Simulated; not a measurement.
Program: an electronic-structure code.

input.yaml

```yaml
crystal:
  periodic: [false, false, false]
  atoms:
    - { symbol: C, position_ang: [-0.932414, 0.785334, -0.778328] }
    - { symbol: "N", position_ang: [0.190634, 0.069097, -0.183052] }
    - { symbol: C, position_ang: [-0.176231, -1.158942, 0.498486] }
    - { symbol: O, position_ang: [-0.629191, -2.135848, -0.398496] }
    - { symbol: C, position_ang: [1.176949, 0.861918, 0.432818] }
    - { symbol: F, position_ang: [0.731403, 1.495049, 1.607203] }
    - { symbol: H, position_ang: [-1.564415, 0.06656, -1.317323] }
    - { symbol: H, position_ang: [-0.563366, 1.531156, -1.499877] }
    - { symbol: H, position_ang: [-1.554485, 1.30715, -0.025349] }
    - { symbol: H, position_ang: [0.710878, -1.49084, 1.074298] }
    - { symbol: H, position_ang: [-1.00459, -1.012224, 1.217842] }
    - { symbol: H, position_ang: [0.062316, -2.251994, -1.066262] }
    - { symbol: H, position_ang: [1.497942, 1.664513, -0.2519] }
    - { symbol: H, position_ang: [2.041669, 0.239771, 0.718739] }
magnetization:
  spin_polarized: true
  initial_magnetization: 1
basis:
  gaussian: { orbitals: def2-SVP }
hamiltonian:
  xc: b3lyp
neb:
  order_check: false
  images: 9
  f_tol: 0.03
  max_iterations: 8
  initial_path: idpp
  max_displacement: 0.02
  optimiser: lbfgs
  final_atoms:
    - { symbol: C, position_ang: [-1.04889137, 0.88861514, -0.61985722] }
    - { symbol: "N", position_ang: [-0.13068024, 0.3460451, 0.37677503] }
    - { symbol: C, position_ang: [-0.37788567, -1.03484903, 0.74246021] }
    - { symbol: O, position_ang: [-0.2701977, -1.95013147, -0.32190727] }
    - { symbol: C, position_ang: [1.22387522, 0.68037999, 0.22453252] }
    - { symbol: F, position_ang: [1.84437322, -0.00233536, -0.86326315] }
    - { symbol: H, position_ang: [-0.96921783, 0.38628707, -1.60043838] }
    - { symbol: H, position_ang: [-0.85249711, 1.96324335, -0.75717559] }
    - { symbol: H, position_ang: [-2.08474714, 0.77479167, -0.26317271] }
    - { symbol: H, position_ang: [0.31626578, -1.28211353, 1.57038064] }
    - { symbol: H, position_ang: [-1.40790388, -1.1273074, 1.12213298] }
    - { symbol: H, position_ang: [0.60322274, -1.81890602, -0.72172931] }
    - { symbol: H, position_ang: [1.79780057, 0.39131574, 1.11975699] }
    - { symbol: H, position_ang: [1.34358241, 1.75566476, 0.02030426] }
```

Run as:

```bash
$ dft run input.yaml --threads 2 --pin off --max-ram 3072MiB --backend cpu --events-out ev --progress --plain --runs-dir out
```

Q: What does the program answer?

A: The program refused the input.

```
Error: a molecule whose nuclei and cores have a total charge of 50 cannot have a net charge of 0 together with 1 unpaired electrons
```

Run time: the B3LYP/def2-SVP path search behind this (14 atoms in its input) lasted 0.04 s of wall time on 2 threads of Arm Neoverse V2. The host was shared, so the time is rough. The program was a development build.
